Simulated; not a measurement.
PbSeO₄ (P2₁/c, No. 14) was calculated with r²SCANh (PAW).

Settings: plane-wave cutoff 520 eV, 4×4×4 k mesh, Fermi–Dirac smearing 0.01 eV, scalar-relativistic PAW data made under PBE.

Cell (measured lattice):

```
CELL_PARAMETERS angstrom
      6.95400     0.00000     0.00000
      0.00000     7.40700     0.00000
     -5.32760     0.00000     6.96670
ATOMIC_POSITIONS crystal
  Pb 0.18590 0.14930 0.78400
  Pb 0.81410 0.85070 0.21600
  Pb 0.81410 0.64930 0.71600
  Pb 0.18590 0.35070 0.28400
  Se 0.68600 0.16360 0.80410
  Se 0.31400 0.83640 0.19590
  Se 0.31400 0.66360 0.69590
  Se 0.68600 0.33640 0.30410
  O  0.80930 0.00570 0.76030
  O  0.19070 0.99430 0.23970
  O  0.19070 0.50570 0.73970
  O  0.80930 0.49430 0.26030
  O  0.86620 0.33960 0.88040
  O  0.13380 0.66040 0.11960
  O  0.13380 0.83960 0.61960
  O  0.86620 0.16040 0.38040
  O  0.65990 0.11020 0.97480
  O  0.34010 0.88980 0.02520
  O  0.34010 0.61020 0.52520
  O  0.65990 0.38980 0.47480
  O  0.40750 0.20830 0.61940
  O  0.59250 0.79170 0.38060
  O  0.59250 0.70830 0.88060
  O  0.40750 0.29170 0.11940
```

Question: Estimate the band gap, smallest direct gap on the k points sampled and direct gap at Γ that the calculation returns.

Answer: 
* **band gap**: 4.94 eV
* **smallest direct gap on the k points sampled**: 5.06 eV
* **direct gap at Γ**: 6.32 eV

Note: cell and atoms aren't relaxed at this level (largest force component 0.30 eV/Å); this cell isn't known to be the ambient phase, and symmetry holds it in the calculation.

Spin–orbit coupling is not included; with these elements it can move the gap by several tenths of an eV or more.

The computed numbers hold no vibrational or temperature effects.

The program is a quantum-chemistry and plane-wave code.
